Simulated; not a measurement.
# Four-centre ligand exchange

Start structure (SiPH₇, closed shell), relaxed at PBE0-D4/def2-TZVP:

Si1  (-1.504, 0.733, -0.836)
H2  (-0.798, -0.467, -1.356)
H3  (-2.626, 1.063, -1.754)
H4  (-2.044, 0.450, 0.516)
H5  (-0.565, 1.880, -0.780)
H6  (1.229, -1.929, 1.054)
P7  (1.456, -0.528, 1.062)
H8  (2.444, -0.608, 2.079)
H9  (2.409, -0.593, 0.013)
(Å)

The step: SiH₄ + PH₃ → SiPH₅ ([SiH3][PH2]) + H₂; bonds formed: Si1–P7, H2–H6; bonds broken: Si1–H2, H6–P7. Computed with an electronic-structure code (basis: def2-TZVPP and def2-QZVPP); correlated methods freeze the cores. Extrapolation: Hartree–Fock as exp(−7.88 √X), correlation as X^−2.97. Energies below are by CCSD(T) at an estimated basis limit (MP2 extrapolated from triple and quadruple zeta, plus CCSD(T) − MP2 in triple zeta).

What are the electronic barrier and the energy of the step, from the start structure to the end structure? (An estimate is asked for; the value comes from the calculation.)

The calculation gives: Barrier 2.737 eV; step energy 0.033 eV (uphill); reverse barrier, their difference, 2.704 eV. Barrier and step energy count from the start structure, the reverse barrier from the end structure.

The saddle point: One imaginary mode of 1528i cm⁻¹.
```json
{"pair": "Si1–P7", "start (Å)": "3.74", "saddle (Å)": "2.38", "end (Å)": "2.26"}
{"pair": "H2–H6", "start (Å)": "3.47", "saddle (Å)": "1.20", "end (Å)": "0.75"}
{"pair": "Si1–H2", "start (Å)": "1.49", "saddle (Å)": "1.81", "end (Å)": "3.70"}
{"pair": "H6–P7", "start (Å)": "1.42", "saddle (Å)": "1.55", "end (Å)": "3.32"}
```

Zero-point energy (harmonic, PBE0-D4): ZPE is 1.528 eV at the start and 1.479 eV at the saddle, so the barrier goes from 2.737 to 2.688 eV.

T1 diagnostic: at most 0.015.

Labels in which every atom is bracketed show which atoms are joined, not bond orders.

For scale, one of the runs: CCSD(T)/def2-TZVPP, 182 basis functions, launched by `dft run in.yaml --threads 2 --pin off --events-out ev --progress --plain --max-ram 4352MiB`. Time: 18 s of wall clock on 2 CPU threads of an Intel Xeon; the host was shared. Peak host memory: 1.7 GiB.
